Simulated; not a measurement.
Input file for the program: U-CCSD(T)/cc-pVTZ on CH4O (SMILES CO), a point of a bond scan (R = 3.836 Å).

Input:
```yaml
crystal:
  periodic: [false, false, false]
  atoms:
    - {symbol: C, position_ang: [-0.62975669, 0.15473928, 0.15036511]}
    - {symbol: O, position_ang: [2.90345243, -0.93172676, -0.87449320]}
    - {symbol: H, position_ang: [-0.79856416, 0.05001788, 1.22795987]}
    - {symbol: H, position_ang: [-1.32460837, -0.50222009, -0.37088788]}
    - {symbol: H, position_ang: [-0.84623247, 1.18809559, -0.14286853]}
    - {symbol: H, position_ang: [3.54184405, -0.36715588, -0.42797890]}
basis:
  gaussian:
    orbitals: cc-pVTZ
correlation: {method: ccsd_t, electrons: outside_noble_gas}
scf: {omitted_lower_state_checks: [cluster_reference]}
magnetization: {spin_polarized: true, initial_magnetization: 0}
```

The head of its log:

```
WARN dft: RAYON_NUM_THREADS=2 ignored (pool sized by the plan → 2); use --threads N
Functional definition: HF
these checks for a lower state are left out or cut short: cluster_reference
integrals: 0.26 GiB planned
655 factors; integrals over basis functions are off by at most 1.1e-3 eV
mean field: 0.22 GiB planned
mean field evaluation 1: about -3116.3308 eV, gradient 3.7e1 eV
mean field evaluation 2: about -3116.3298 eV, gradient 3.7e1 eV
mean field evaluation 4: about -3120.7670 eV, gradient 1.4e1 eV
mean field evaluation 8: about -3123.0971 eV, gradient 9.6e-1 eV
mean field evaluation 16: about -3123.1148 eV, gradient 1.6e-3 eV
mean field evaluation 32: about -3128.8838 eV, gradient 5.6e-9 eV
mean field evaluation 64: about -3128.8836 eV, gradient 2.1e-2 eV
mean field evaluation 96: about -3128.8838 eV, gradient 2.5e-6 eV
mean field evaluation 128: about -3128.8717 eV, gradient 1.5e-3 eV
mean field evaluation 160: about -3126.1634 eV, gradient 7.5e0 eV
mean field evaluation 192: about -3123.9894 eV, gradient 5.6e0 eV
mean field -3128.88376938 eV, -114.9843576912 hartree, gradient 2.0e-9 eV, S^2 1.013036; 13 other end points of the search recorded, 0 dependent functions left out
2 core orbitals not correlated
reference -3128.88376938 eV, -114.9843576912 hartree; 7, 7 occupied and 107, 107 virtual orbitals, 655 factors
```

**Question.** What total energy does the run end on?

**Answer.** -115.3864 hartree (reference determinant -114.9844, T1 diagnostic 0.008). Its determinant has ⟨S²⟩ = 1.01, a mixture of spin states.
